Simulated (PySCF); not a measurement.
# C₄H₇O₂+: a tour of settings, part 2 of 2

PySCF 2.14.0. Atoms count from 0.

### 6 J couplings: PBE0/cc-pVDZ

What the job is given:

```
{"job": {"kind": "j", "xc": "PBE0", "basis": "cc-pVDZ", "scf": {"level_shift": 0.9, "max_cycle": 99}}, "charge": 1, "multiplicity": 1}
C      1.957944    -0.652627     0.070084
C      0.611965    -0.208522     0.029207
O     -0.315517    -0.955413    -0.313505
C     -1.521198    -0.253194    -0.275409
C     -1.090569     1.104713     0.180163
O      0.289320     0.952104     0.325576
H      2.518671    -0.152312    -0.678547
H      2.404474    -0.390627     0.993326
H      2.013196    -1.693742    -0.088868
H     -1.944763    -0.269254    -1.246972
H     -2.171518    -0.750081     0.397951
H     -1.264688     1.874249    -0.527411
H     -1.491575     1.395177     1.117211
```

Method: PBE0/cc-pVDZ indirect spin-spin coupling, non-relativistic, gas phase.

Output:

```text
final grid: 104856 points
cycle   1  E = -306.1703152319  dE =  2.125e+00  |g| = 1.110e+00  |ddm| = 6.264e+00
cycle   2  E = -306.4480852998  dE = -2.778e-01  |g| = 3.400e-01  |ddm| = 1.978e+00
cycle   3  E = -306.4723189663  dE = -2.423e-02  |g| = 1.160e-01  |ddm| = 5.950e-01
cycle   4  E = -306.4764707657  dE = -4.152e-03  |g| = 5.760e-02  |ddm| = 3.303e-01
cycle   5  E = -306.4776338044  dE = -1.163e-03  |g| = 2.657e-02  |ddm| = 1.377e-01
cycle   6  E = -306.4779753222  dE = -3.415e-04  |g| = 1.472e-02  |ddm| = 6.815e-02
cycle   7  E = -306.4780924854  dE = -1.172e-04  |g| = 8.950e-03  |ddm| = 3.921e-02
cycle   8  E = -306.4781382643  dE = -4.578e-05  |g| = 5.763e-03  |ddm| = 2.126e-02
cycle   9  E = -306.4781571683  dE = -1.890e-05  |g| = 3.860e-03  |ddm| = 1.246e-02
cycle  10  E = -306.4781654037  dE = -8.235e-06  |g| = 2.596e-03  |ddm| = 7.573e-03
cycle  11  E = -306.4781690215  dE = -3.618e-06  |g| = 1.745e-03  |ddm| = 4.742e-03
cycle  12  E = -306.4781705926  dE = -1.571e-06  |g| = 1.235e-03  |ddm| = 3.000e-03
cycle  13  E = -306.4781713283  dE = -7.357e-07  |g| = 8.655e-04  |ddm| = 1.936e-03
cycle  14  E = -306.4781716755  dE = -3.472e-07  |g| = 5.899e-04  |ddm| = 1.275e-03
cycle  15  E = -306.4781718320  dE = -1.565e-07  |g| = 4.172e-04  |ddm| = 8.354e-04
cycle  16  E = -306.4781719069  dE = -7.492e-08  |g| = 2.924e-04  |ddm| = 5.576e-04
cycle  17  E = -306.4781719426  dE = -3.570e-08  |g| = 2.032e-04  |ddm| = 3.754e-04
cycle  18  E = -306.4781719596  dE = -1.698e-08  |g| = 1.425e-04  |ddm| = 2.531e-04
cycle  19  E = -306.4781719678  dE = -8.168e-09  |g| = 1.001e-04  |ddm| = 1.721e-04
cycle  20  E = -306.4781719717  dE = -3.956e-09  |g| = 7.001e-05  |ddm| = 1.177e-04
cycle  21  E = -306.4781719736  dE = -1.912e-09  |g| = 4.925e-05  |ddm| = 8.059e-05
cycle  22  E = -306.4781719746  dE = -9.306e-10  |g| = 3.445e-05  |ddm| = 5.557e-05
cycle  23  E = -306.4781719750  dE = -4.550e-10  |g| = 2.411e-05  |ddm| = 3.833e-05
level shift removed, Fock matrix diagonalised once more
converged SCF energy = -306.4781719750

Indirect spin-spin couplings (Hz)
  i      j    bonds     total        FC       PSO       DSO        SD
  0 C    1 C    1     71.639    73.909    -2.614     0.344         -
  0 C    2 O    2     -7.621    -8.161     0.525     0.016         -
  0 C    3 C    3      1.694     1.781     0.036    -0.122         -
  0 C    4 C    3      1.542     1.622     0.042    -0.122         -
  0 C    5 O    2     -6.632    -7.222     0.575     0.016         -
  0 C    6 H    1    133.383   131.742     0.807     0.834         -
  0 C    7 H    1    136.093   134.530     0.736     0.828         -
  0 C    8 H    1    141.028   139.589     0.617     0.822         -
  0 C    9 H    4     -0.504    -0.365     0.275    -0.414         -
  0 C   10 H    4     -0.513    -0.373     0.277    -0.418         -
  0 C   11 H    4     -0.432    -0.298     0.280    -0.415         -
  0 C   12 H    4     -0.439    -0.302     0.282    -0.419         -
  1 C    2 O    1      6.002    -3.368     9.572    -0.202         -
  1 C    3 C    2     -1.283    -0.913    -0.360    -0.011         -
  1 C    4 C    2     -1.242    -0.875    -0.357    -0.010         -
  1 C    5 O    1      6.122    -3.104     9.429    -0.203         -
  1 C    6 H    2     -2.559    -2.578    -0.116     0.136         -
  1 C    7 H    2     -2.555    -2.405    -0.258     0.108         -
  1 C    8 H    2     -2.795    -2.317    -0.556     0.078         -
  1 C    9 H    3      2.357     2.685     0.162    -0.489         -
  1 C   10 H    3      2.343     2.672     0.163    -0.492         -
  1 C   11 H    3      2.311     2.639     0.161    -0.489         -
  1 C   12 H    3      2.284     2.613     0.162    -0.491         -
  2 O    3 C    1      6.983     8.230    -1.081    -0.167         -
  2 O    4 C    2      0.248    -0.358     0.609    -0.002         -
  2 O    6 H    3     -2.445    -2.614    -0.032     0.201         -
  2 O    7 H    3     -3.898    -4.113    -0.040     0.255         -
  2 O    8 H    3     -2.148    -2.367     0.310    -0.090         -
  2 O    9 H    2     -4.422    -4.087    -0.367     0.031         -
  2 O   10 H    2     -4.464    -4.130    -0.365     0.031         -
  2 O   11 H    3     -0.552    -0.768    -0.033     0.249         -
  2 O   12 H    3     -0.560    -0.779    -0.031     0.249         -
  3 C    4 C    1     48.126    48.240    -0.399     0.285         -
  3 C    5 O    2      0.253    -0.339     0.594    -0.002         -
  3 C    6 H    4     -0.187    -0.064     0.286    -0.409         -
  3 C    8 H    4     -0.216    -0.072     0.257    -0.401         -
  3 C    9 H    1    154.787   154.233    -0.529     1.083         -
  3 C   10 H    1    154.812   154.258    -0.530     1.083         -
  3 C   11 H    2      0.221     0.330     0.020    -0.129         -
  3 C   12 H    2      0.255     0.363     0.022    -0.129         -
  4 C    5 O    1      6.898     8.198    -1.134    -0.167         -
  4 C    6 H    4     -0.535    -0.418     0.263    -0.381         -
  4 C    7 H    4     -0.460    -0.334     0.262    -0.388         -
  4 C    8 H    4      0.739     0.890     0.317    -0.468         -
  4 C    9 H    2      0.216     0.324     0.019    -0.128         -
  4 C   10 H    2      0.242     0.351     0.021    -0.129         -
  4 C   11 H    1    154.585   154.034    -0.533     1.084         -
  4 C   12 H    1    154.685   154.137    -0.535     1.083         -
  5 O    6 H    3     -1.162    -1.296     0.093     0.040         -
  5 O    7 H    3     -1.361    -1.524     0.176    -0.012         -
  5 O    8 H    3     -6.554    -6.858    -0.017     0.322         -
  5 O    9 H    3     -0.581    -0.794    -0.036     0.249         -
  5 O   10 H    3     -0.586    -0.802    -0.034     0.249         -
  5 O   11 H    2     -4.523    -4.180    -0.374     0.031         -
  5 O   12 H    2     -4.569    -4.228    -0.373     0.031         -
  6 H    7 H    2    -18.857   -18.465     2.155    -2.546         -
  6 H    8 H    2    -13.655   -13.091     2.305    -2.869         -
  6 H    9 H    5      0.998     1.354     0.727    -1.083         -
  6 H   11 H    5      0.398     0.689     0.581    -0.872         -
  6 H   12 H    5      0.490     0.997     1.145    -1.652         -
  7 H    8 H    2    -11.425   -10.789     2.370    -3.007         -
  7 H    9 H    5     -0.362     0.206     1.235    -1.802         -
  7 H   10 H    5      0.775     1.184     0.850    -1.260         -
  7 H   11 H    5      0.376     0.852     1.080    -1.555         -
  8 H    9 H    5     -0.207     0.186     0.870    -1.263         -
  8 H   10 H    5     -0.349     0.016     0.790    -1.154         -
  8 H   11 H    5     -0.635    -0.097     1.156    -1.694         -
  8 H   12 H    5     -0.345     0.168     1.093    -1.606         -
  9 H   10 H    2    -11.700   -11.082     1.870    -2.488         -
  9 H   11 H    3      8.852     8.645    -0.069     0.276         -
  9 H   12 H    3      6.300     7.120     1.610    -2.430         -
 10 H   11 H    3      6.293     7.113     1.610    -2.431         -
 10 H   12 H    3      8.772     8.566    -0.065     0.270         -
 11 H   12 H    2    -11.617   -11.000     1.867    -2.483         -
```

Run time: 16 s. Hardware: 1 thread of Arm Neoverse V1, shared host; peak memory 0.56 GiB.

All coordinates were scaled by 0.97, so these values belong to a distorted geometry and are kept out of the summary. Its HOMO lies at -14.53 eV, against -13.16 eV in step 5 (BP86/3-21G), a different level, so the two don't compare directly.

### 7 Outcome

What follows sums up all 2 parts.

| quantity | value |
| --- | --- |
| 13C shifts against TMS (PBE0/3-21G, means over atoms taken as alike) | 176.6, 66.2, 17.1 ppm |
| 1H shifts against TMS (PBE0/3-21G, means over atoms taken as alike) | 6.14, 3.59 ppm |
| 17O shifts against H2O (PBE0/3-21G, means over atoms taken as alike) | 203.3 ppm |
| largest coupling of the table (BP86/3-21G) | 1J(C,H) C3–H9, 117.9 Hz (mean over like pairs) |
| property runs in this session | 5, of which 2 failed and 1 gave unsound results |

Single values in the summary come from the first sound run of each kind (PBE0/3-21G; BP86/3-21G), which need not be the best level. At PBE0/3-21G: Shielding is most anisotropic at O2, O5 (span 283 ppm, paramagnetic term -268 ppm). The basis of BP86/3-21G has no polarisation functions, so its couplings are far from converged. Of the pairs tabulated at BP86/3-21G, C3–H9 (mean over like pairs) couples most strongly (117.9 Hz; Fermi contact 117.0 Hz). Couplings across rotatable bonds belong to this one conformer; where others are populated, the observed values are averages. Couplings from bases without tight functions are rough.
